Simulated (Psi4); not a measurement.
**MgO (SMILES [O]=[Mg]): PBE/def2-TZVPD (sweep point 4)**

We compute a structure relaxation of MgO. Input form: a Python script.

Program for the calculation: Psi4 1.11.

2 further runs of the same task are left out: 2 set aside as unsound or not needed.

## 1. The structure to begin with

MgO: 2 atoms, total charge 0, spin state singlet. SMILES: `[O]=[Mg]`. The shape comes from GFN2-xTB, which is rough for such elements, and wasn't checked as a minimum. The run starts from this shape.

Bond lengths: O1–Mg2 1.642 Å.

## 2. A structure relaxation at PBE/def2-TZVPD (sweep point 4)

File calc.py:

```python
import psi4

psi4.set_memory(1600000000)
psi4.set_num_threads(1)
psi4.core.set_output_file('output.dat', False)

molecule = psi4.geometry("""
0 1
O      0.00000000     0.00000000     0.00000000
Mg     0.00000000     0.00000000     3.10287360
units au
symmetry c1
""")

psi4.set_options({
    'basis': 'def2-TZVPD',
    'puream': True,
    'scf_type': 'pk',
    'dft_radial_points': 99,
    'dft_spherical_points': 590,
    'g_convergence': 'gau_tight',
    'geom_maxiter': 50,
})

e_tot, wfn = psi4.optimize('pbe', molecule=molecule, return_wfn=True)
print('E =', round(e_tot, 9))
print(molecule.to_string(dtype='xyz', units='Angstrom'))
```

Run with:

```
$ python calc.py
```

output.dat:

```text
[...]
  Running in c1 symmetry.
[...]
  Nuclear repulsion =   30.939062422652341
[...]
  Multiplicity = 1
[...]
  Nalpha       = 10
  Nbeta        = 10
[...]
    Number of basis functions: 75
[...]
   @RKS iter   1:  -274.32875111423346    2.08335e-01   1.70845e-02 DIIS/ADIIS
[...]
   @RKS iter   5:  -275.05997342861917   -2.37605e-11   4.53288e-09 DIIS
[...]
    Orbital Energies [Eh]
    ---------------------
    Doubly Occupied:
       1A    -46.261719     2A    -18.669866     3A     -2.961399
       4A     -1.752576     5A     -1.752576     6A     -1.751218
       7A     -0.718494     8A     -0.225200     9A     -0.176839
      10A     -0.176839
[...]
  @RKS Final Energy:  -275.05997342861917
   => Energetics <=
    Nuclear Repulsion Energy =             28.9936338683512318
    One-Electron Energy =                -441.5481341007025549
    Two-Electron Energy =                 162.3130687792260858
    DFT Exchange-Correlation Energy =     -24.8185419754939822
    Empirical Dispersion Energy =           0.0000000000000000
    VV10 Nonlocal Energy =                  0.0000000000000000
    Total Energy =                       -275.0599734286191733
[...]
 Multipole Moments:
 ------------------------------------------------------------------------------------
     Multipole            Electronic (a.u.)      Nuclear  (a.u.)        Total (a.u.)
 ------------------------------------------------------------------------------------
 L = 1.  Multiply by 2.5417464519 to convert [e a0] to [Debye]
 Dipole X            :         -0.0000000            0.0000000           -0.0000000
 Dipole Y            :         -0.0000000            0.0000000           -0.0000000
 Dipole Z            :          2.7804394            0.0048566            2.7852960
 Magnitude           :                                                    2.7852960
[...]
  -Total Gradient:
     Atom            X                  Y                   Z
    ------   -----------------  -----------------  -----------------
       1        0.000000000000    -0.000000000000     0.000007349761
       2       -0.000000000000    -0.000000000000    -0.000002545944
[...]
    Final optimized geometry and variables:
    Molecular point group: c1
    Full point group: C_inf_v
    Geometry (in Bohr), charge = 0, multiplicity = 1:
    O            0.000000000000     0.000000000000    -1.986400177035
    MG           0.000000000000     0.000000000000     1.324671502904
[...]
```

The script printed:

```text
Some dependencies such as QCElemental have not yet finished migration to pydantic v2. If issues are encountered please downgrade pydantic or upgrade QCElemental as appropriate
	Denominators (dg)(dq) or (dq)(dq) are very small.
	Skipping Hessian update for step 6.
Optimizer: Optimization complete!
E = -275.059973429
2
0 1 MgO
O                     0.000000000000     0.000000000000    -1.051157704958
Mg                    0.000000000000     0.000000000000     0.700985970961
```

Wall time 32 s (1 thread of Intel Xeon Platinum 8488C (Sapphire Rapids), shared host); peak memory 0.54 GiB.

Step by step:

| step | energy from the first frame kept (eV) | largest force (eV/Å) |
| --- | --- | --- |
| 0 | 0.0000 | 3.3191 |
| 1 | -0.1524 | 0.8362 |
| 2 | -0.1654 | 0.1930 |
| 3 | -0.1661 | 0.0477 |
| 4 | -0.1662 | 0.0120 |
| 5 | -0.1662 | 0.0031 |
| 6 | -0.1662 | 0.0004 |

After the run. Bond lengths: O1–Mg2 1.752 Å.

## 3. Outcome

Level: PBE/def2-TZVPD (sweep point 4).

```
               quantity          value
total energy at the end  -275.05997 Eh
          dipole moment         7.08 D
            HOMO energy       -4.81 eV
            LUMO energy       -4.33 eV
          HOMO–LUMO gap        0.48 eV
            bond length        1.752 Å
```

At the final geometry: Bond lengths: O1–Mg2 1.752 Å. The optimisation took 7 steps and changed the energy by -0.166 eV.
